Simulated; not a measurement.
A made-up structure of C3H5O (charge +1), singlet:

```
9
angstrom
C -0.4449 0.2897 -1.2129
C 0.4602 -0.2867 -0.1580
C 0.3828 -0.0980 1.0997
O 0.4061 0.1880 2.2911
H 0.1742 0.8532 -1.9136
H -0.9189 -0.5334 -1.7500
H -1.2052 0.9414 -0.7896
H -0.1371 1.2077 -0.7814
H -0.1264 -0.3913 2.8810
```

It is relaxed with PBE-D4/def2-SVP and then PBE0-D4/def2-TZVP. Atoms count as bonded within 1.22 times the sum of their covalent radii (H–H: 0.88 Å). The end point is not checked to be a true minimum.

**Question.** Does its bonding change? (Judge from chemistry; the calculation decides.)

**Answer.** The calculation gives: Yes. Formed: C2–H8; broken: C1–H8.

Where it ends: The first stage lowers the energy by 4.35 eV in 20 steps. It ends as C₃H₅O ([CH3][CH][C][OH]), total charge +1:
```
9
angstrom
C -0.2922 0.2743 -1.3529
C -0.5896 0.5839 0.0896
C 0.1149 0.2558 1.0993
O 0.8534 0.0704 2.0594
H 0.6465 -0.2610 -1.4725
H -1.1132 -0.3214 -1.7553
H -0.2479 1.2201 -1.8962
H -1.5050 1.1251 0.3524
H 0.7239 -0.7765 2.5424
```

Labels in which every atom is bracketed show which atoms are joined, not bond orders.

For scale, one of the runs: PBE0-D4/def2-TZVP relaxation, 154 basis functions, launched by `dft run in.yaml --threads 2 --pin off --events-out ev --progress --plain --max-ram 4352MiB`. Hardware: 2 CPU threads of an Arm Neoverse V2, shared host. Wall time about 35 s.
